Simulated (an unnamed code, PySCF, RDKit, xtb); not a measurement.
# Which structure has the formula CH3O−?, part 2 of 2

Only the formula CH3O− is given (charge -1). Aim: find the structure of lowest free energy at 298.15 K, then its properties.

xtb, the unnamed code and PySCF; isolated molecules. Earlier steps stand in the parts before.

### Step 13. Frequencies after a tight-binding relaxation (GFN2-xTB)

File start.xyz:

```xyz
5
c880a
C     -1.541056    -0.345638     0.281947
O     -2.817611    -0.037376     0.494570
H     -1.310050    -0.847737    -0.717183
H     -0.809196     0.530742     0.291300
H     -1.071202    -1.065900     1.033080
```

Run with:

```
xtb start.xyz --gfn 2 --ohess tight --chrg -1
```

Output, shortened:

```text
* xtb version 6.7.1
[...]
          :  # basis functions                  11          :
[...]
          :  # electrons                        14          :
[...]
          :  Hamiltonian                  GFN2-xTB          :
[...]
          :  net charge                         -1          :
          :  unpaired electrons                  0          :
[...]
   *** convergence criteria satisfied after 10 iterations ***
[...]
   *** GEOMETRY OPTIMIZATION CONVERGED AFTER 6 ITERATIONS ***
[...]
   *** convergence criteria satisfied after 3 iterations ***
[...]
         ::                     SUMMARY                     ::
         :::::::::::::::::::::::::::::::::::::::::::::::::::::
         :: total energy              -7.871650873004 Eh    ::
         :: gradient norm              0.000073723330 Eh/a0 ::
         :: HOMO-LUMO gap             10.730109468259 eV    ::
         ::.................................................::
         :: SCC energy                -7.920756176287 Eh    ::
         :: -> isotropic ES            0.202340073307 Eh    ::
         :: -> anisotropic ES          0.001922288793 Eh    ::
         :: -> anisotropic XC         -0.004019191369 Eh    ::
         :: -> dispersion             -0.001771197610 Eh    ::
         :: repulsion energy           0.049105303284 Eh    ::
         :: add. restraining           0.000000000000 Eh    ::
         :: total charge              -1.000000000000 e     ::
         :::::::::::::::::::::::::::::::::::::::::::::::::::::
[...]
         7        2.0000           -0.0847497              -2.3062 (HOMO)
         8                          0.3095746               8.4240 (LUMO)
[...]
     #   Z          covCN         q      C6AA      α(0)
     1   6 C        3.583     0.209    17.908     6.140
     2   8 O        0.855    -0.772    30.762     7.436
     3   1 H        0.909    -0.146     7.480     4.278
     4   1 H        0.909    -0.146     7.480     4.278
     5   1 H        0.909    -0.146     7.480     4.278
[...]
          | TOTAL ENERGY               -7.871650873004 Eh   |
          | TOTAL ENTHALPY             -7.834646834715 Eh   |
          | TOTAL FREE ENERGY          -7.859660200149 Eh   |
          | GRADIENT NORM               0.000073721963 Eh/α |
[...]
```

### Step 14. Electronic excitations (TD-PBE0/def2-SVPD)

An in-house driver calls PySCF's response routines at TD-PBE0/def2-SVPD; it has no typed input.

Output:

```text
coarse grid: 4032 points
cycle   1  E = -114.6815146642  dE =  1.005e-01  |g| = 8.949e-01  |ddm| = 2.169e+00
cycle   2  E = -112.0603887085  dE =  2.621e+00  |g| = 2.806e+00  |ddm| = 1.539e+02
cycle   3  E = -114.8593957908  dE = -2.799e+00  |g| = 2.051e-01  |ddm| = 1.539e+02
cycle   4  E = -114.8718420838  dE = -1.245e-02  |g| = 4.212e-02  |ddm| = 3.269e-01
cycle   5  E = -114.8721743485  dE = -3.323e-04  |g| = 2.743e-02  |ddm| = 7.712e-02
cycle   6  E = -114.8723656349  dE = -1.913e-04  |g| = 3.901e-03  |ddm| = 2.585e-02
cycle   7  E = -114.8723686566  dE = -3.022e-06  |g| = 8.197e-04  |ddm| = 4.120e-03
final grid: 38536 points
cycle   8  E = -114.8937326514  dE =  1.285e-06  |g| = 8.801e-03  |ddm| = 3.117e-02
cycle   9  E = -114.8936958383  dE =  3.681e-05  |g| = 1.635e-02  |ddm| = 1.822e-02
cycle  10  E = -114.8937469237  dE = -5.109e-05  |g| = 1.012e-03  |ddm| = 1.220e-02
cycle  11  E = -114.8937471907  dE = -2.671e-07  |g| = 8.658e-05  |ddm| = 9.938e-04
cycle  12  E = -114.8937471927  dE = -1.970e-09  |g| = 1.235e-05  |ddm| = 2.160e-04
cycle  13  E = -114.8937471928  dE = -5.753e-11  |g| = 1.827e-06  |ddm| = 5.829e-05
converged SCF energy = -114.8937471928

Static polarisability (au): isotropic 34.396, principal 31.201 31.202 40.787

Singlet excitations
state   eV       nm        f      main configurations
  1   3.5445    349.8   0.00879   H-1->L 0.68, H->L 0.31
  2   3.5445    349.8   0.00879   H->L 0.68, H-1->L 0.31
  3   5.3373    232.3   0.00587   H->L+1 0.47, H-1->L+2 0.47
  4   5.3374    232.3   0.00586   H-1->L+1 0.47, H->L+2 0.47
  5   5.4218    228.7   0.00000   H-1->L+2 0.41, H->L+1 0.41, H->L+2 0.09
  6   5.4392    227.9   0.17026   H->L+2 0.41, H-1->L+1 0.41, H->L+1 0.09
  7   5.4649    226.9   0.05157   H-1->L+3 0.93
  8   5.4649    226.9   0.05155   H->L+3 0.93

Triplet excitations (Tamm-Dancoff, eV): 3.3970 3.3971 5.1111
```

The roots found:

| excited state | energy (eV) | strength |
| --- | --- | --- |
| 1 | 3.545 | 0.0088 |
| 2 | 3.545 | 0.0088 |
| 3 | 5.337 | 0.0059 |
| 4 | 5.337 | 0.0059 |
| 5 | 5.422 | 0.0000 |
| 6 | 5.439 | 0.1703 |
| 7 | 5.465 | 0.0516 |
| 8 | 5.465 | 0.0515 |

### Step 15. NMR shieldings (GIAO PBE0/pcSseg-1)

An in-house driver calls PySCF's response routines at GIAO PBE0/pcSseg-1; it has no typed input.

Output:

```text
coarse grid: 4032 points
cycle   1  E = -114.7264334237  dE =  1.337e-01  |g| = 9.493e-01  |ddm| = 1.737e+00
cycle   2  E = -112.1424303879  dE =  2.584e+00  |g| = 2.760e+00  |ddm| = 1.674e+01
cycle   3  E = -114.8947116590  dE = -2.752e+00  |g| = 3.025e-01  |ddm| = 1.662e+01
cycle   4  E = -114.9116093804  dE = -1.690e-02  |g| = 1.532e-01  |ddm| = 4.126e-01
cycle   5  E = -114.9176326950  dE = -6.023e-03  |g| = 3.948e-02  |ddm| = 2.571e-01
cycle   6  E = -114.9179697879  dE = -3.371e-04  |g| = 3.275e-03  |ddm| = 2.366e-02
cycle   7  E = -114.9179722992  dE = -2.511e-06  |g| = 4.919e-04  |ddm| = 4.839e-03
final grid: 38536 points
cycle   8  E = -114.9400431931  dE = -1.023e-06  |g| = 7.967e-03  |ddm| = 9.902e-03
cycle   9  E = -114.9400232341  dE =  1.996e-05  |g| = 1.316e-02  |ddm| = 1.879e-02
cycle  10  E = -114.9400539957  dE = -3.076e-05  |g| = 6.972e-04  |ddm| = 1.411e-02
cycle  11  E = -114.9400541095  dE = -1.139e-07  |g| = 1.172e-04  |ddm| = 1.081e-03
cycle  12  E = -114.9400541127  dE = -3.203e-09  |g| = 9.353e-06  |ddm| = 1.231e-04
cycle  13  E = -114.9400541128  dE = -2.677e-11  |g| = 1.448e-06  |ddm| = 2.570e-05
converged SCF energy = -114.9400541128

GIAO shielding tensors (ppm)
atom      isotropic    diamagn.    paramagn.     s11        s22        s33       span
  0 C      112.836     237.276    -124.441     75.345     75.346    187.815    112.470
  1 O      266.798     390.042    -123.244    147.585    326.402    326.409    178.824
  2 H       25.556      28.047      -2.492     21.630     22.583     32.453     10.823
  3 H       25.556      28.570      -3.015     21.630     22.583     32.453     10.823
  4 H       25.555      27.938      -2.382     21.630     22.583     32.453     10.823
```

Isotropic shieldings, averaged over atoms that the bond graph makes equivalent (absolute, not shifts):

| atoms | shielding (ppm) |
| --- | --- |
| C1 | 112.8 |
| O2 | 266.8 |
| H3, H4, H5 | 25.56 |

### Step 16. One electron fewer at the same geometry (PBE0/def2-TZVPD)

File input.yaml:

```yaml
crystal:
  periodic: [false, false, false]
  atoms:
    - symbol: C
      position_ang: [-1.541056, -0.345638, 0.281947]
    - symbol: O
      position_ang: [-2.817611, -0.037376, 0.494570]
    - symbol: H
      position_ang: [-1.310050, -0.847737, -0.717183]
    - symbol: H
      position_ang: [-0.809196, 0.530742, 0.291300]
    - symbol: H
      position_ang: [-1.071202, -1.065900, 1.033080]
basis:
  gaussian:
    orbitals: def2-TZVPD
magnetization:
  spin_polarized: true
  initial_magnetization: 1
hamiltonian:
  xc: pbe0
```

Run with:

```
dft run input.yaml --threads 2 --pin off --max-ram 4350MiB --events-out events.jsonl --progress --plain --runs-dir runs
```

Output:

```text
Warning: RAYON_NUM_THREADS=2 ignored (pool sized by the plan → 2); use --threads N
Functional definition: PBE0
  name "PBE0"
  parameter a = 0.25
  parameter kappa = 0.804
  parameter beta = 0.06672455060314922
  exchange = (1 - a)*pbe_x(kappa = kappa, mu = beta*pi^2/3) + a*exact_x
  correlation = pbe_c(beta = beta)
511 factors; their error is unknown
mean field evaluation 1: about -3125.5262 eV, gradient 2.5e1 eV
mean field evaluation 2: about -3124.4683 eV, gradient 3.0e1 eV
mean field evaluation 4: about -3128.2760 eV, gradient 2.3e0 eV
mean field evaluation 8: about -3128.2970 eV, gradient 2.7e-2 eV
mean field evaluation 16: about -3128.2970 eV, gradient 6.8e-4 eV
mean field evaluation 32: about -3128.2970 eV, gradient 1.3e-5 eV
mean field evaluation 64: about -3128.2969 eV, gradient 5.7e-2 eV
mean field -3128.29703221 eV, -114.9627954977 hartree, gradient 6.2e-6 eV, S^2 0.755138; 4 other end points of the search recorded, 0 dependent functions left out
reference -3128.29706411 eV, -114.9627966701 hartree; 9, 8 occupied and 95, 96 virtual orbitals, 511 factors
Total energy: -3128.29706411 eV, -114.9627966701 hartree
```

It took 37 s on 2 threads of Intel Xeon at 2.50GHz (Skylake/Cascade Lake), shared host.

Difference from the parent: 1.51 eV.

### Step 17. The triplet at the same geometry (PBE0/def2-TZVPD)

File input.yaml:

```yaml
crystal:
  periodic: [false, false, false]
  atoms:
    - {symbol: C, position_ang: [-1.541056, -0.345638, 0.281947]}
    - {symbol: O, position_ang: [-2.817611, -0.037376, 0.494570]}
    - {symbol: H, position_ang: [-1.310050, -0.847737, -0.717183]}
    - {symbol: H, position_ang: [-0.809196, 0.530742, 0.291300]}
    - {symbol: H, position_ang: [-1.071202, -1.065900, 1.033080]}
basis:
  gaussian:
    orbitals: def2-TZVPD
total_charge: -1
magnetization:
  spin_polarized: true
  initial_magnetization: 2
hamiltonian:
  xc: pbe0
```

Run with:

```
dft run input.yaml --threads 2 --pin off --max-ram 4350MiB --events-out events.jsonl --progress --plain --runs-dir runs
```

Output, shortened:

```text
Warning: RAYON_NUM_THREADS=2 ignored (pool sized by the plan → 2); use --threads N
Functional definition: PBE0
  name "PBE0"
[...]
511 factors; their error is unknown
[...]
a density is far from that of the atoms, so the factors are made again for it
745 factors; integrals over basis functions are off by at most 9.2e-4 eV
[...]
mean field -3127.00328632 eV, -114.9152512132 hartree, gradient 4.5e-6 eV, S^2 2.005633; 0 other end points of the search recorded, 0 dependent functions left out
reference -3127.00331263 eV, -114.9152521802 hartree; 10, 8 occupied and 94, 96 virtual orbitals, 745 factors
Total energy: -3127.00331263 eV, -114.9152521802 hartree
```

Wall time 43 s (2 threads of Intel Xeon at 2.50GHz (Skylake/Cascade Lake), shared host).

It lies 2.81 eV above the singlet.

### Step 18. Stability of the closed-shell solution (PBE0/def2-SVP)

File input.xyz:

```xyz
5
CH3O
C     -1.541056    -0.345638     0.281947
O     -2.817611    -0.037376     0.494570
H     -1.310050    -0.847737    -0.717183
H     -0.809196     0.530742     0.291300
H     -1.071202    -1.065900     1.033080
```

File run.py:

```python
from pyscf import gto, dft

mol = gto.M(
    atom='input.xyz',
    verbose=3,
    max_memory=3100,
    basis='def2-svp',
    charge=-1,
)

ks = dft.RKS(mol)
ks.xc = 'pbe0'
ks = ks.density_fit(auxbasis='def2-universal-jkfit')
ks.max_cycle = 100
ks.grids.level = 3
ks.kernel()
if not ks.converged:
    ks = ks.newton().run(ks.mo_coeff, ks.mo_occ)

etot = ks.e_tot
print(f'total energy: {etot:.8f} hartree')
mo_i, mo_e, stable_i, stable_e = ks.stability(internal=True, external=True, return_status=True)
print('stable: internal', stable_i, 'external', stable_e)
```

Run with:

```
OMP_NUM_THREADS=2 python run.py
```

Output:

```text
converged SCF energy = -114.854345090874
total energy: -114.85434509 hartree
<class 'pyscf.df.df_jk.DFRKS'> wavefunction is stable in the internal stability analysis
<class 'pyscf.df.df_jk.DFRKS'> wavefunction is stable in the real -> complex stability analysis
<class 'pyscf.df.df_jk.DFRKS'> wavefunction is stable in the RHF/RKS -> UHF/UKS stability analysis
stable: internal True external True
```

### Step 19. Outcome

What follows sums up all 2 parts.

```
                                                               quantity                                                                  value
                                                 lowest structure found                                                    C[O-], singlet, C3v
                                                          next finalist                            [CH2-]O, singlet, 31.6 kcal/mol higher in G
                              share at equilibrium, among the finalists                                                                100.0 %
                                                                 funnel  9 starts, 5 minima at GFN2-xTB, 6 screening runs, 3 relaxed, 3 ranked
        harmonic wavenumbers, lowest and highest (r2SCAN-D4/def2-TZVPD)                                                     1161 and 2554 cm⁻¹
                                    rotational constants, same geometry                                             5.279, 0.9337, 0.9337 cm⁻¹
                                          HOMO energy (PBE0/def2-TZVPD)                                                                0.72 eV
                                          LUMO energy (PBE0/def2-TZVPD)                                                                4.74 eV
HOMO–LUMO gap (to an unbound level, set by the basis) (PBE0/def2-TZVPD)                                                                4.03 eV
                                  lowest excitation (TD-PBE0/def2-SVPD)                                                    3.54 eV (f = 0.009)
                    lowest triplet excitation, same level, Tamm-Dancoff                                                                3.40 eV
                                             vertical detachment energy                                                                1.51 eV
                                          vertical triplet less singlet                                                               +2.81 eV
```

**Reading.** The search ends on `C[O-]`. Among the finalists first place is clear (31.6 kcal/mol); structures outside the list aren't covered. GFN2-xTB, HF/STO-3G, r2SCAN-D4/def2-SVPD, r2SCAN-D4/def2-TZVPD, HF/def2-TZVPPD and MP2/def2-TZVPPD already put its bonding pattern lowest among the structures in one piece. In an anion, excitations above the detachment energy lie in the continuum and hang on the basis, so they needn't be bound states. The search is not exhaustive (a finite list of starts, one conformer a finalist), so a lower isomer can't be ruled out.
